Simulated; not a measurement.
Spectroscopic constants of SiH, multiplicity 4 (not the ground state: that is measured with 2S+1 = 2).

The constants come from a fifth-degree fit in 1/R (seven points, main isotopes). In def2 and cc sets the state is the lowest found near the PBE0 minimum, followed along R.

Frozen-core correlation.

The values were computed with Gaussian orbitals.

**Question.** What bond length and harmonic frequency does PBE/def2-TZVPP give?

**Answer.** r_e = 1.513 Å, ω_e = 1977 cm⁻¹.

**Question.** What bond length and harmonic frequency does wB97X-V/def2-TZVPP give?

**Answer.** r_e = 1.500 Å, ω_e = 2053 cm⁻¹.

**Question.** What bond length and harmonic frequency does CCSD(T)/def2-TZVPP give?

**Answer.** r_e = 1.497 Å, ω_e = 2061 cm⁻¹.
